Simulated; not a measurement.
# AlC₂ (doublet): inputs that go wrong

2 inputs are run for AlC₂ (doublet) as typed; the log has to tell whether the result can be used and what must change.

Program: an electronic-structure code, Gaussian basis. Level of theory: the settings change from run to run. These are calculated values, not measurements.

28 further runs of the same task are left out: 2 for a known fault of the program, 14 that didn't finish, 12 set aside as unsound or not needed. Runs told in other sessions of the task aren't counted.

### Step 1. What is computed

The geometry is a PBE0/def2-TZVP stationary point (not a proven minimum) of the parent state, kept for this charge and spin.

3 atoms, charge 0, spin multiplicity 2.

Atoms are counted from 1 here; the program's logs count them from 0.

Bond lengths: C1–Al2 1.931 Å, Al2–C3 1.931 Å. Angles: C1–Al2–C3 180.0°.

### Step 2. Try 1

in.yaml reads:

```yaml
crystal:
  periodic: [false, false, false]
  atoms:
    - {symbol: C, position_ang: [0.000000, 0.000000, 1.931400]}
    - {symbol: Al, position_ang: [0.000000, 0.000000, 0.000000]}
    - {symbol: C, position_ang: [0.000000, 0.000000, -1.931400]}
basis:
  gaussian: {orbitals: def2-SVP, fitting: {mean_field: def2-universal-jkfit}}
correlation: {method: sc_nevpt2, electrons: outside_noble_gas, active_space: {window: {electrons: 3, orbitals: 3}}}
accuracy: high
magnetization: {spin_polarized: true, initial_magnetization: 1}
```

Run with:

```console
$ dft run in.yaml --threads 1 --pin off --events-out ev --progress --plain --max-ram 2393MiB
```

Output:

```text
Error: invalid value for `correlation.active_space`: it starts from restricted Hartree–Fock orbitals; set hamiltonian.xc: hf without magnetization.spin_polarized
```

It took 0.03 s on 1 thread of Arm Neoverse V2, shared host.

Diagnosis: The run was refused. An active space is asked on unrestricted orbitals. To mend it, drop spin_polarized: true.

### Step 3. Try 2

in.yaml reads:

```yaml
crystal:
  periodic: [false, false, false]
  atoms:
    - {symbol: C, position_ang: [0.000000, 0.000000, 1.931400]}
    - {symbol: Al, position_ang: [0.000000, 0.000000, 0.000000]}
    - {symbol: C, position_ang: [0.000000, 0.000000, -1.931400]}
basis:
  gaussian: {orbitals: cc-pVDZ, fitting: {mean_field: def2-universal-jkfit}}
magnetization: {spin_polarized: false, initial_magnetization: 1}
correlation: {method: sc_nevpt2, electrons: valence, active_space: {window: {electrons: 3, orbitals: 3}, states: [{multiplicity: 2, weights: [1, 1]}], root: 2}}
```

The command is unchanged.

Output:

```text
Error: the active space averages no state 2, counted from zero
```

Wall time 0.03 s (1 thread of Arm Neoverse V2, shared host).

Diagnosis: The run was refused. The root asked for lies beyond the states averaged. To mend it, average more states or name a lower root.

### Step 4. How the runs ended

| try | level | ended | cause | time |
| --- | --- | --- | --- | --- |
| 1 | NEVPT2(3,3)/def2-SVP | refused | an active space is asked on unrestricted orbitals | 0.03 s |
| 2 | NEVPT2(3,3)/cc-pVDZ | refused | the root asked for lies beyond the states averaged | 0.03 s |

2 refused.
